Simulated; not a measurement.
# C2H4O: interaction energy of a dimer with the counterpoise correction

How strongly do two molecules of C2H4O bind, and how much of that is basis error? The task is the interaction energy of a dimer with the counterpoise correction, for C2H4O. SMILES: CC=O.

All numbers are computed with an electronic-structure code, driven from Python. Level of theory: PBE/def2-SVPD.

## 1. Starting point

Bond lengths: C1–C2 1.499 Å, C2–O3 1.198 Å, C1–H4 1.089 Å, C1–H5 1.089 Å, C1–H6 1.085 Å, C2–H7 1.108 Å. Angles: C1–C2–O3 124.8°, C1–C2–H7 114.6°, O3–C2–H7 120.6°, C2–C1–H4 108.9°, C2–C1–H5 109.3°, C2–C1–H6 111.9°, H4–C1–H5 107.0°, H4–C1–H6 109.7°, H5–C1–H6 110.0°.

No structure file is read: the coordinates are typed or built in the script.

## 2. The code

dimer_c2h4o.py

```python
'''Interaction energy of two C2H4O molecules, with the counterpoise correction.'''

import dft as az

FIRST = [
    ('C', (-0.508, 0.3281, -0.2283)),
    ('C', (0.6732, -0.4197, 0.3125)),
    ('O', (1.2082, -1.3418, -0.2339)),
    ('H', (-1.347, -0.3599, -0.3256)),
    ('H', (-0.2767, 0.6904, -1.2288)),
    ('H', (-0.7891, 1.1582, 0.4109)),
    ('H', (1.0394, -0.0553, 1.2932)),
]
SECOND = [
    ('C', (-1.4146, -2.6198, -3.1613)),
    ('C', (-2.4637, -1.8074, -2.464)),
    ('O', (-2.902, -0.7668, -2.8642)),
    ('H', (-0.5003, -2.0316, -3.2298)),
    ('H', (-1.7375, -2.8247, -4.1808)),
    ('H', (-1.2118, -3.5505, -2.6425)),
    ('H', (-2.8265, -2.2434, -1.5117)),
]

def energy(atoms, ghosts=()):
    molecule = az.Crystal.molecule()
    for symbol, xyz in atoms:
        molecule = molecule.atom(symbol, xyz)
    calc = (
        molecule.calculation()
        .basis(gaussian='def2-SVPD')
        .functional('pbe')
    )
    deck = calc.input()
    if ghosts:
        deck = deck.set(az.key.basis.gaussian.ghost_atoms, [{'symbol': s, 'position_ang': list(xyz)} for s, xyz in ghosts])
    return az.Session.from_dict(deck).plan().execute().report['free_energy_ev']


def main() -> None:
    # monomers in their own basis and in the basis of the dimer
    both = energy(FIRST + SECOND)
    alone = energy(FIRST) + energy(SECOND)
    ghosted = energy(FIRST, SECOND) + energy(SECOND, FIRST)
    print(f'dimer {both:.6f} eV')
    print(f'interaction, uncorrected   {23.060548 * (both - alone):8.3f} kcal/mol')
    print(f'interaction, counterpoise  {23.060548 * (both - ghosted):8.3f} kcal/mol')
    print(f'basis-set superposition    {23.060548 * (alone - ghosted):8.3f} kcal/mol')


if __name__ == '__main__':
    main()
```

## 3. Running it

Launch:

```bash
> python dimer_c2h4o.py
```

Log:

```text
dimer -8356.041954 eV
interaction, uncorrected     -1.397 kcal/mol
interaction, counterpoise    -0.940 kcal/mol
basis-set superposition       0.457 kcal/mol
```

It took 25 s on 1 thread of AMD EPYC 7R43 (Zen 3), shared host; peak memory 0.28 GiB.

Lines on the test bed's own set-up are left out of the output.

## 4. The runs side by side

The 5 runs, in the order started:

| run | system | ghost atoms | energy (eV) | SCF cycles | CPU time (s) |
| --- | --- | --- | --- | --- | --- |
| 1 | C4H8O2 | not set | -8356.0420 | 19 | 8.2 |
| 2 | C2H4O | not set | -4177.9907 | 17 | 1.4 |
| 3 | C2H4O | not set | -4177.9906 | 17 | 1.6 |
| 4 | C2H4O | a list of 7 | -4177.9993 | 17 | 5.2 |
| 5 | C2H4O | a list of 7 | -4178.0019 | 17 | 7.4 |

Totals carry meaning only in balanced differences at one level of theory.

## 5. Results

| quantity | value |
| --- | --- |
| interaction energy, uncorrected | -1.397 kcal/mol |
| interaction energy, counterpoise | -0.940 kcal/mol |
| runs compared | 5 |

The counterpoise correction takes away 33 % of the apparent binding. Uncorrected it is -1.397 kcal/mol, with the counterpoise correction -0.940 kcal/mol; the difference, 0.46 kcal/mol, is the superposition error. Notes:
- The dimer is a generated trial pose of unrelaxed monomers, not a minimum, so the figure is no binding energy, and the basis set is small.
- This level lacks the dispersion part of the attraction (electrostatics and induction are there), which can decide the sign where the interaction is weak.
